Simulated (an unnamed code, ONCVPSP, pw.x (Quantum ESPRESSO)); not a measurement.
# pw.x on fcc Ra: one setting changed

Potential: optimised norm-conserving Vanderbilt (ONCV), ONCVPSP 4.0.1, PBE; core [Xe] 4f14 5d10 6s2, reference 6p6 7s2; waves: 7s: rc 4.00 bohr, ncon 4, nbas 7, qcut 1.5 1/bohr, 2 projectors, debl 3.2 Ha; 6p: rc 3.40 bohr, ncon 3, nbas 6, qcut 2.7 1/bohr, 2 projectors, debl 0.7 Ha; d scattering state at 0.14 Ha: rc 3.20 bohr, ncon 3, nbas 7, qcut 2.8 1/bohr, 2 projectors, debl 2.9 Ha; local part: polynomial inside 1.95 bohr (lpopt 4, dvloc0 4 Ha); core correction: none. In the d channel the program set the typed energies aside and used 0.050, 2.950 Ha.

The reference run (k-mesh 9³, cutoffs 35/140 Ry, Fermi–Dirac 0.01 Ry, mixing_beta 0.4, conv_thr 1e-9, no spin) gives 0.42 GPa at 68.232 Å³/atom, where all-electron LAPW gives 0.38 GPa. This run, with its own iteration cap, changes degauss to 0.005.

```
&control
  calculation='scf', prefix='x', pseudo_dir='./', outdir='./tmp', tstress=.true., disk_io='none'
/
&system
  ibrav=0, nat=1, ntyp=1, ecutwfc=35, ecutrho=140, nbnd=11,
  occupations='smearing', smearing='fd', degauss=0.005
/
&electrons
  conv_thr=1e-09, mixing_beta=0.4, electron_maxstep=50
/
ATOMIC_SPECIES
Ra 1.0 Ra.UPF
CELL_PARAMETERS angstrom
  0.00000000 3.24329188 3.24329188
  3.24329188 0.00000000 3.24329188
  3.24329188 3.24329188 0.00000000
ATOMIC_POSITIONS crystal
Ra 0.0000 0.0000 0.0000
K_POINTS automatic
9 9 9 0 0 0
```

```bash
pw.x < Ra.scf.in > Ra.scf.out
```

Problem. How does the run end?

Solution. It converges in 6 iterations; the free energy moves by +29.8 meV/atom and the pressure by -0.03 GPa. In a metal, with Fermi–Dirac smearing, F lies below its zero-width value by a term in the square of the width.

```
Message from routine setup:
     using ibrav=0 with symmetry is DISCOURAGED, use correct ibrav instead
     lattice parameter (alat)  =       8.6676  a.u.
     unit-cell volume          =     460.4524 (a.u.)^3
     number of electrons       =         8.00
     number of Kohn-Sham states=           11
     kinetic-energy cutoff     =      35.0000  Ry
     charge density cutoff     =     140.0000  Ry
     scf convergence threshold =      1.0E-09
     Exchange-correlation= PBE
     number of k points=    35  Fermi-Dirac smearing, width (Ry)=  0.0050
     iteration #  1     ecut=    35.00 Ry     beta= 0.40
     c_bands:  1 eigenvalues not converged
     total energy              =     -28.40892207 Ry
     estimated scf accuracy    <       0.00068070 Ry
     iteration #  2     ecut=    35.00 Ry     beta= 0.40
     total energy              =     -28.40894784 Ry
     estimated scf accuracy    <       0.00018593 Ry
     iteration #  3     ecut=    35.00 Ry     beta= 0.40
     total energy              =     -28.40896896 Ry
     estimated scf accuracy    <       0.00000772 Ry
     iteration #  4     ecut=    35.00 Ry     beta= 0.40
     total energy              =     -28.40896977 Ry
     estimated scf accuracy    <       0.00000015 Ry
     iteration #  5     ecut=    35.00 Ry     beta= 0.40
     total energy              =     -28.40896981 Ry
     estimated scf accuracy    <       0.00000007 Ry
     iteration #  6     ecut=    35.00 Ry     beta= 0.40
     the Fermi energy is     5.5036 ev
!    total energy              =     -28.40896981 Ry
     estimated scf accuracy    <          3.9E-10 Ry
     smearing contrib. (-TS)   =      -0.00150057 Ry
     The total energy is F=E-TS. E is the sum of the following terms:
     one-electron contribution =      -3.08639698 Ry
     hartree contribution      =       3.38803865 Ry
     xc contribution           =      -4.77091854 Ry
     ewald contribution        =     -23.93819237 Ry
     convergence has been achieved in   6 iterations
          total   stress  (Ry/bohr**3)                   (kbar)     P=        3.85
     Message from routine punch:
     Nothing written, as per user request (disk_io='none')
```

The run took about 10 s on one core of a shared host (Intel(R) Xeon(R) Platinum 8488C, 192 threads, 744 GiB, load 136).

Quantum ESPRESSO was version 7.5.
